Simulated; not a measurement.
The input (input.yaml):

```yaml
crystal:
  periodic: [false, false, false]
  atoms:
    - { symbol: O, position_ang: [-0.374809, -0.438923, 1.208591] }
    - { symbol: C, position_ang: [-0.222958, -0.364199, 0.01792] }
    - { symbol: O, position_ang: [0.469484, 0.602261, -0.61515] }
    - { symbol: H, position_ang: [-0.626868, -1.074074, -0.732991] }
    - { symbol: H, position_ang: [0.805051, 1.201335, 0.080131] }
basis:
  gaussian: { orbitals: cc-pVDZ }
hamiltonian:
  xc: b3lyp
  dispersion: d4
md:
  timestep: 0.5
  n_steps: 400
  ensemble: nve
  temperature: 300.0
  initial_velocities: maxwell_boltzmann
  seed: 129397
scf:
  lower_state_search: "off"
```

Command:

```bash
$ dft run input.yaml --threads 1 --pin off --max-ram 2048MiB --backend cpu --events-out ev --progress --plain --runs-dir out
```

Hardware: 1 thread of Arm Neoverse N1, with other jobs on the host.

Q: Roughly how long does this run take, and how much memory?

A: 7.8 min, with a peak of 0.088 GiB, for 401 ionic steps.
